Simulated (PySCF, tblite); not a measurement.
# C2H2O4: deprotonation

What do calculations give for the deprotonation of C2H2O4 (`O=C(O)C(=O)O`)?

Programs: tblite 0.8.0 and PySCF 2.14.0, with routines of our own; each step states its level. All values are computed. Atoms count from 0.

## Step 1: The system as given

8 atoms, charge 0, multiplicity 1; geometry from: start built from the parent or by distance geometry.

## Step 2: Relaxing the molecule with GFN2-xTB

Job settings and geometry (Å):

```
{"job": {"kind": "relax", "xc": "GFN2-xTB", "basis": "xTB"}, "charge": 0, "multiplicity": 1}
O     -1.275200    -0.111600    -1.127200
C     -0.737400     0.085900    -0.018600
O     -1.475100     0.396500     1.119300
C      0.707800    -0.060300     0.016300
O      1.307500     0.092500     1.139900
O      1.473600    -0.404300    -1.083200
H     -2.494400     0.496500     0.992400
H      2.511400    -0.476300    -0.932600
```

The run is started by

```bash
$ OMP_NUM_THREADS=1 python redox_run.py task.json out
```

One launch serves the whole session: the jobs run in the order shown.

Log:

```text
step      E/eV     max force
  0    -585.49382    7.342
  1    -585.91821    7.476
  2    -586.30510    1.882
  3    -586.39952    1.136
  4    -586.56131    1.730
  5    -586.57758    1.130
  6    -586.59447    0.518
  7    -586.60778    0.409
  8    -586.61601    0.359
  9    -586.61862    0.180
 10    -586.61914    0.039
 11    -586.61923    0.036
 12    -586.61926    0.021
 13    -586.61928    0.018
 14    -586.61931    0.025
 15    -586.61934    0.026
 16    -586.61936    0.013
 17    -586.61936    0.005
```

Relaxation path:

| step | energy from step 0 (eV) | largest force (eV/Å) |
| --- | --- | --- |
| 0 | 0.0000 | 7.3424 |
| 1 | -0.4244 | 7.4764 |
| 2 | -0.8113 | 1.8825 |
| 3 | -0.9057 | 1.1359 |
| 4 | -1.0675 | 1.7295 |
| 5 | -1.0838 | 1.1305 |
| 6 | -1.1006 | 0.5183 |
| 7 | -1.1140 | 0.4087 |
| 8 | -1.1222 | 0.3586 |
| 9 | -1.1248 | 0.1804 |
| 10 | -1.1253 | 0.0393 |
| 11 | -1.1254 | 0.0356 |
| 12 | -1.1254 | 0.0213 |
| 13 | -1.1255 | 0.0185 |
| 14 | -1.1255 | 0.0248 |
| 15 | -1.1255 | 0.0263 |
| 16 | -1.1255 | 0.0130 |
| 17 | -1.1255 | 0.0051 |

Distances of close pairs at the start and the end, largest changes first:

| bond | before (Å) | after (Å) | change (Å) |
| --- | --- | --- | --- |
| C1–C3 | 1.453 | 1.543 | +0.090 |
| C3–O4 | 1.283 | 1.198 | -0.085 |
| O5–H7 | 1.051 | 0.972 | -0.079 |
| C1–O2 | 1.391 | 1.323 | -0.068 |
| O2–H6 | 1.032 | 0.972 | -0.060 |
| C3–O5 | 1.383 | 1.323 | -0.060 |
| O0–C1 | 1.248 | 1.198 | -0.050 |

The final coordinates are the input of the step that follows.

## Step 3: Vibrational analysis with GFN2-xTB

Job settings and geometry (Å):

```
{"job": {"kind": "ir", "xc": "GFN2-xTB", "basis": "xTB"}, "charge": 0, "multiplicity": 1}
O     -1.316834    -0.104727    -1.137699
C     -0.760732     0.063753    -0.090501
O     -1.360981     0.378915     1.046089
C      0.763927    -0.060381     0.114653
O      1.316244     0.102819     1.164775
O      1.368936    -0.370347    -1.020787
H     -2.322382     0.459138     0.927760
H      2.329937    -0.450346    -0.897940
```

Log:

```text
mode    cm-1     km/mol
  1     -30.3      6.34
  2     209.5      7.02
  3     368.6      9.08
  4     399.0      0.00
  5     524.9      0.00
  6     603.5    145.60
  7     631.7      0.07
  8     678.8    463.05
  9     767.0      0.00
 10     774.5      0.00
 11    1127.3    445.53
 12    1146.5      0.24
 13    1216.7    163.00
 14    1268.4      0.02
 15    1801.3    650.41
 16    1802.2    179.55
 17    3416.1     63.14
 18    3418.4     28.41
ZPE 120.732  H(298)-E 138.399  G(298)-E 44.945 kJ/mol  S 313.44 J/(mol K)
```

The strongest bands and the atoms that carry them (share of the mass-weighted mode):

| cm⁻¹ | km/mol | atoms |
| --- | --- | --- |
| 604 | 145.6 | O4 18 %, O0 18 %, C1 13 %, C3 13 % |
| 679 | 463.1 | H7 35 %, H6 33 % |
| 1127 | 445.5 | H6 22 %, O2 21 %, H7 20 %, O5 20 % |
| 1217 | 163.0 | C1 25 %, C3 24 %, H6 16 %, H7 16 % |
| 1801 | 650.4 | C3 56 %, O4 33 % |
| 1802 | 179.6 | C1 57 %, O0 32 % |
| 3416 | 63.1 | H7 91 % |
| 3418 | 28.4 | H6 91 % |

## Step 4: Optimising the geometry at PBE0-D3(BJ)/ma-def2-SVP

Settings changed since step 3:

```diff
@@ -1,2 +1,2 @@
-{"job": {"kind": "ir", "xc": "GFN2-xTB", "basis": "xTB"}, "charge": 0, "multiplicity": 1}
+{"job": {"xc": "PBE0", "basis": "ma-def2-SVP", "d3": "d3bj", "grid": 1, "kind": "geom"}, "charge": 0, "multiplicity": 1}
 O     -1.316834    -0.104727    -1.137699
```

Log:

```text
step   0  E = -377.67010403  max force = 0.007803
step   1  E = -377.66667843  max force = 0.015665
step   2  E = -377.67004461  max force = 0.005564
step   3  E = -377.67084056  max force = 0.001984
step   4  E = -377.67080813  max force = 0.003023
step   5  E = -377.67088920  max force = 0.000955
step   6  E = -377.67088419  max force = 0.001020
step   7  E = -377.67089703  max force = 0.000203
optimisation converged
```

Run time: 18 s. Hardware: 1 thread of AMD EPYC 9R45, shared host.

Along the way: (the energy doesn't fall at every step)

| step | energy from step 0 (eV) | largest force component (eV/Å) |
| --- | --- | --- |
| 0 | 0.0000 | 0.4012 |
| 1 | 0.0932 | 0.8055 |
| 2 | 0.0016 | 0.2861 |
| 3 | -0.0200 | 0.1020 |
| 4 | -0.0192 | 0.1554 |
| 5 | -0.0214 | 0.0491 |
| 6 | -0.0212 | 0.0525 |
| 7 | -0.0216 | 0.0104 |

Distances of close pairs at the start and the end, largest changes first:

| bond | before (Å) | after (Å) | change (Å) |
| --- | --- | --- | --- |
| C1–C3 | 1.543 | 1.539 | -0.005 |
| O5–H7 | 0.972 | 0.969 | -0.003 |
| O2–H6 | 0.972 | 0.969 | -0.003 |
| C3–O5 | 1.323 | 1.325 | +0.002 |
| C1–O2 | 1.323 | 1.325 | +0.002 |
| O0–C1 | 1.198 | 1.198 | +0.000 |
| C3–O4 | 1.198 | 1.198 | +0.000 |

The final coordinates are the input of the step that follows.

| at the end point | value |
| --- | --- |
| point group (found at 0.08 Å tolerance) | C2 |
| rotational constants (GHz, main isotopes) | 6.138, 3.597, 2.270 |
| dipole moment (D) | 0.11 |

## Step 5: Harmonic vibrations (C₂H₂O₄): PBE0-D3(BJ)/ma-def2-SVP

Job settings and geometry (Å):

```
{"job": {"xc": "PBE0", "basis": "ma-def2-SVP", "d3": "d3bj", "grid": 2, "kind": "hessian"}, "charge": 0, "multiplicity": 1}
O      0.482950    -0.791672    -1.467987
C      0.522990    -0.455995    -0.318971
O      1.447498    -0.823122     0.556833
C     -0.507732     0.477834     0.339355
O     -0.423351     0.878218     1.464979
O     -1.480929     0.773784    -0.510490
H      2.075502    -1.400471     0.096618
H     -2.099382     1.364071    -0.053816
```

Log:

```text
coarse grid: 7760 points
cycle   1  E = -377.3194504476  dE =  1.338e+00  |g| = 1.197e+00  |ddm| = 4.218e+00
cycle   2  E = -376.5835526081  dE =  7.359e-01  |g| = 2.329e+00  |ddm| = 4.165e+00
cycle   3  E = -377.5763748694  dE = -9.928e-01  |g| = 3.287e-01  |ddm| = 2.933e+00
cycle   4  E = -377.5942798230  dE = -1.790e-02  |g| = 1.228e-01  |ddm| = 3.900e-01
cycle   5  E = -377.5969822714  dE = -2.702e-03  |g| = 2.069e-02  |ddm| = 1.249e-01
cycle   6  E = -377.5970777409  dE = -9.547e-05  |g| = 4.496e-03  |ddm| = 3.520e-02
cycle   7  E = -377.5970815042  dE = -3.763e-06  |g| = 9.537e-04  |ddm| = 5.302e-03
final grid: 77992 points
cycle   8  E = -377.6708560365  dE =  4.671e-07  |g| = 1.312e-02  |ddm| = 3.895e-02
cycle   9  E = -377.6707785897  dE =  7.745e-05  |g| = 2.430e-02  |ddm| = 3.589e-02
cycle  10  E = -377.6708858223  dE = -1.072e-04  |g| = 2.540e-03  |ddm| = 2.531e-02
cycle  11  E = -377.6708870320  dE = -1.210e-06  |g| = 1.766e-04  |ddm| = 2.172e-03
cycle  12  E = -377.6708870377  dE = -5.751e-09  |g| = 5.781e-05  |ddm| = 2.557e-04
cycle  13  E = -377.6708870386  dE = -8.262e-10  |g| = 9.293e-06  |ddm| = 1.057e-04
cycle  14  E = -377.6708870386  dE = -1.876e-11  |g| = 1.376e-06  |ddm| = 1.699e-05
converged SCF energy = -377.6708870386

mode    cm-1
  1      25.2
  2     266.6
  3     427.7
  4     436.5
  5     543.5
  6     628.1
  7     654.0
  8     683.1
  9     816.4
 10     861.0
 11    1184.1
 12    1219.9
 13    1342.4
 14    1458.5
 15    1893.0
 16    1904.7
 17    3813.7
 18    3814.3
ZPE 131.425  H(298)-E 148.399  G(298)-E 56.071 kJ/mol  S 309.67 J/(mol K)
```

Wall time 66 s (1 thread of AMD EPYC 9R45, shared host); peak memory 1.7 GiB.

Zero-point energy 131.43 kJ/mol (xTB gave 120.73).

## Step 6: Single point (C₂H₂O₄): wB97X-D3(BJ)/ma-def2-TZVP

Geometry: PBE0-D3(BJ)/ma-def2-SVP.

Settings changed since step 5:

```diff
@@ -1,2 +1,2 @@
-{"job": {"xc": "PBE0", "basis": "ma-def2-SVP", "d3": "d3bj", "grid": 2, "kind": "hessian"}, "charge": 0, "multiplicity": 1}
+{"job": {"kind": "sp", "xc": "wB97X", "basis": "ma-def2-TZVP", "d3": "d3bj", "grid": 2}, "charge": 0, "multiplicity": 1}
 O      0.482950    -0.791672    -1.467987
```

Log:

```text
coarse grid: 7760 points
cycle   1  E = -378.2219537906  dE =  1.470e+00  |g| = 1.333e+00  |ddm| = 2.274e+00
cycle   2  E = -378.0040739203  dE =  2.179e-01  |g| = 1.843e+00  |ddm| = 1.703e+00
cycle   3  E = -378.5562695119  dE = -5.522e-01  |g| = 1.637e-01  |ddm| = 8.951e-01
cycle   4  E = -378.5597648453  dE = -3.495e-03  |g| = 8.796e-02  |ddm| = 1.195e-01
cycle   5  E = -378.5610384024  dE = -1.274e-03  |g| = 1.354e-02  |ddm| = 4.895e-02
cycle   6  E = -378.5610952607  dE = -5.686e-05  |g| = 3.919e-03  |ddm| = 1.511e-02
cycle   7  E = -378.5611022527  dE = -6.992e-06  |g| = 1.239e-03  |ddm| = 8.005e-03
final grid: 77992 points
cycle   8  E = -378.5647835433  dE = -4.069e-05  |g| = 6.441e-03  |ddm| = 3.798e-02
cycle   9  E = -378.5647806183  dE =  2.925e-06  |g| = 7.658e-03  |ddm| = 5.888e-03
cycle  10  E = -378.5647896955  dE = -9.077e-06  |g| = 6.641e-04  |ddm| = 3.672e-03
cycle  11  E = -378.5647897662  dE = -7.074e-08  |g| = 3.924e-04  |ddm| = 5.776e-04
cycle  12  E = -378.5647897940  dE = -2.773e-08  |g| = 5.968e-05  |ddm| = 3.059e-04
cycle  13  E = -378.5647897960  dE = -2.069e-09  |g| = 2.576e-05  |ddm| = 1.327e-04
converged SCF energy = -378.5647897960
```

Run time: 6.1 s. Hardware: 1 thread of AMD EPYC 9R45, shared host; peak memory 0.71 GiB.

## Step 7: Geometry optimisation with GFN2-xTB

This step treats C2HO4−, `O=C([O-])C(=O)O`.

Job settings and geometry (Å):

```
{"job": {"kind": "relax", "xc": "GFN2-xTB", "basis": "xTB"}, "charge": -1, "multiplicity": 1}
O      0.499200    -0.797800    -1.473300
C      0.512300    -0.447300    -0.342000
O      1.464900    -0.830700     0.560000
C     -0.510200     0.492500     0.318800
O     -0.426600     0.874400     1.476300
O     -1.491900     0.772100    -0.519300
H     -2.099000     1.369900    -0.064800
```

Log:

```text
step      E/eV     max force
  0    -578.72156    8.120
  1    -579.01497    6.325
  2    -579.29203    1.640
  3    -579.32515    0.965
  4    -579.34162    0.615
  5    -579.35110    0.374
  6    -579.35542    0.283
  7    -579.35923    0.225
  8    -579.36215    0.110
  9    -579.36259    0.062
 10    -579.36295    0.056
 11    -579.36326    0.081
 12    -579.36354    0.084
 13    -579.36373    0.065
 14    -579.36390    0.057
 15    -579.36409    0.082
 16    -579.36425    0.062
 17    -579.36434    0.029
 18    -579.36439    0.024
 19    -579.36444    0.041
 20    -579.36450    0.051
 21    -579.36457    0.037
 22    -579.36460    0.016
 23    -579.36462    0.012
 24    -579.36464    0.019
 25    -579.36468    0.035
 26    -579.36478    0.054
 27    -579.36502    0.077
 28    -579.36552    0.131
 29    -579.36630    0.205
 30    -579.36823    0.351
 31    -579.37442    0.373
 32    -579.38788    0.415
 33    -579.32632    2.147
 34    -579.39728    0.289
 35    -579.40470    0.244
 36    -579.40563    1.359
 37    -579.42361    0.113
 38    -579.43409    0.151
 39    -579.40142    1.716
 40    -579.44293    0.127
 41    -579.44726    0.177
 42    -579.44928    0.601
 43    -579.45163    0.300
 44    -579.45134    0.341
 45    -579.45162    0.302
 46    -579.45160    0.303
 47    -579.45238    0.258
 48    -579.45354    0.224
 49    -579.45657    0.191
 50    -579.46248    0.207
 51    -579.47182    0.521
 52    -579.47744    0.464
 53    -579.48254    0.351
 54    -579.48402    0.262
 55    -579.48677    0.231
 56    -579.48793    0.118
 57    -579.48868    0.057
 58    -579.48899    0.060
 59    -579.48908    0.047
 60    -579.48913    0.035
 61    -579.48917    0.028
 62    -579.48921    0.016
 63    -579.48922    0.008
```

Along the way: (not every step is listed) (the energy doesn't fall at every step)

| step | energy from step 0 (eV) | largest force (eV/Å) |
| --- | --- | --- |
| 0 | 0.0000 | 8.1196 |
| 1 | -0.2934 | 6.3252 |
| 2 | -0.5705 | 1.6404 |
| 3 | -0.6036 | 0.9652 |
| 4 | -0.6201 | 0.6145 |
| 5 | -0.6295 | 0.3742 |
| 6 | -0.6339 | 0.2835 |
| 7 | -0.6377 | 0.2255 |
| 8 | -0.6406 | 0.1099 |
| 13 | -0.6422 | 0.0650 |
| 18 | -0.6428 | 0.0245 |
| 23 | -0.6431 | 0.0120 |
| 28 | -0.6440 | 0.1305 |
| 33 | -0.6048 | 2.1474 |
| 38 | -0.7125 | 0.1509 |
| 43 | -0.7301 | 0.3002 |
| 48 | -0.7320 | 0.2236 |
| 53 | -0.7610 | 0.3507 |
| 58 | -0.7674 | 0.0600 |
| 59 | -0.7675 | 0.0473 |
| 60 | -0.7676 | 0.0347 |
| 61 | -0.7676 | 0.0285 |
| 62 | -0.7677 | 0.0161 |
| 63 | -0.7677 | 0.0077 |

Close pairs (by a distance rule), those that changed most:

| bond | before (Å) | after (Å) | change (Å) |
| --- | --- | --- | --- |
| C1–O2 | 1.367 | 1.233 | -0.134 |
| O0–C1 | 1.184 | 1.232 | +0.047 |
| C1–C3 | 1.538 | 1.579 | +0.041 |
| C3–O5 | 1.321 | 1.356 | +0.035 |
| O5–H6 | 0.966 | 0.974 | +0.009 |
| C3–O4 | 1.222 | 1.214 | -0.007 |

The next job starts from the end point, and lists it.

(Continued in part 2 of 2.)
